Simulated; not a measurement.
**CHAl (singlet): from Hartree-Fock to the top rungs at distance Al1–C2 = 1.773 Å, 6-31G**

One table from this session's results is given with a row withheld; the runs are named, their logs left out.

The runs use an electronic-structure code, Gaussian basis; 6-31G, core rule «outside noble gas», up to 6 orbitals frozen.

Plan: UHF; CCSD(T) on RHF; CCSD(T) on UHF; BCCD(T) on RHF; CISD; CCSDT(Q) on RHF; CCSDT(Q) on UHF; CISDTQ; CCSDTQ on RHF; CCSDTQ on UHF; CASSCF and MRCISD+Q, 2 electrons in 2 orbitals; CASSCF and NEVPT2, 2 electrons in 2 orbitals; CASSCF and MRCISD+Q, 8 electrons in 9 orbitals; CASSCF and NEVPT2, 8 electrons in 9 orbitals; Full CI.

35 further runs of the same task are left out: 7 for a known fault of the program, 22 that didn't finish, 6 set aside as unsound or not needed.

### What is computed

The geometry derives from a PBE0/def2-TZVP stationary point (not a proven minimum). One bond is set to the value named and the two fragments are kept rigid.

3 atoms, charge 0, spin multiplicity 1.

Atoms are counted from 1 here; the program's logs count them from 0.

Bond lengths: Al1–C2 1.773 Å, Al1–H3 1.591 Å. Angles: C2–Al1–H3 180.0°.

Geometry (Å):

```xyz
3

Al    0.00000    0.00000    0.06063
C     0.00000    0.00000   -1.71237
H     0.00000    0.00000    1.65174
```

Set-up of the first run:

The input, in.yaml:

```yaml
crystal:
  periodic: [false, false, false]
  atoms:
    - {symbol: Al, position_ang: [0.000000, 0.000000, 0.060630]}
    - {symbol: C, position_ang: [0.000000, 0.000000, -1.712370]}
    - {symbol: H, position_ang: [0.000000, 0.000000, 1.651741]}
basis:
  gaussian: {orbitals: 6-31G}
magnetization: {spin_polarized: true, initial_magnetization: 0}
hamiltonian: {xc: hf}
output: {orbitals: {seedname: orbitals}}
```

Started as:

```bash
dft run in.yaml --threads 1 --pin off --events-out ev --progress --plain --max-ram 2393MiB
```

Among the steps run: UHF; CCSD(T) on RHF; CCSD(T) on UHF; BCCD(T) on RHF; CISD; CCSDT(Q) on RHF; CCSDT(Q) on UHF; CISDTQ; CCSDTQ on RHF; CCSDTQ on UHF; CASSCF and MRCISD+Q, 2 electrons in 2 orbitals; CASSCF and NEVPT2, 2 electrons in 2 orbitals; CASSCF and MRCISD+Q, 8 electrons in 9 orbitals; CASSCF and NEVPT2, 8 electrons in 9 orbitals; Full CI.

One of the session's tables, all rows but one given; the rest of the session is left out.

It belongs to the step «Misses and costs». 

```
          method  from FCI (meV)
             RHF         +3919.2
            RMP2         +1037.5
            CISD          +525.6
           RCCSD               ?
        RCCSD(T)          +101.8
         BCCD(T)          +106.7
          RCCSDT           +62.7
          CISDTQ           +54.7
       RCCSDT(Q)           +30.9
         RCCSDTQ            +4.6
  CASSCF valence          +937.5
  NEVPT2 valence          +256.9
  MRCISD valence           +28.4
MRCISD+Q valence            +8.8
             FCI               0
```

Q: Estimate the row for RCCSD from the others.

As computed: from FCI (meV): +256.2. In the column «from FCI (meV)» it lies between BCCD(T) (+106.7) and NEVPT2 valence (+256.9).

Not comparable, so not listed: CASSCF and MRCISD+Q, 2 electrons in 2 orbitals (they don't share determinant, frozen orbitals or solution with the rows shown, or repeat one).

Limits of these values: The report flags that the cluster equations may have other roots. Left out of the table: CASSCF pair, NEVPT2 pair (the active space lost an orbital or holds another state than full CI finds). Left out of the table: UHF, UMP2, UCCSD, UCCSD(T), UCCSDT, UCCSDT(Q), UCCSDTQ (another determinant or state than the rows shown). The program flags RCCSDTQ as in doubt, so those rows may rest on another solution; read them beside their warnings. Warnings in the runs' records: passed over end, large orbital response.

Timing: 15 timed runs behind this (inputs of 3 atoms) took 0.48 to 37 s of wall time each (median 2.2 s), on one thread of Arm Neoverse V2. Of these: BCCD(T)/6-31G, 0.51 s; CCSD(T)/6-31G (2 runs), 0.6 to 5.5 s each; CCSDT(Q)/6-31G (2 runs), 1.1 to 8.5 s each; CCSDTQ/6-31G (2 runs), 12 to 37 s each. The times give a sense of scale, and aren't a controlled comparison. The hosts were shared, so the times are rough. The program was a development build.
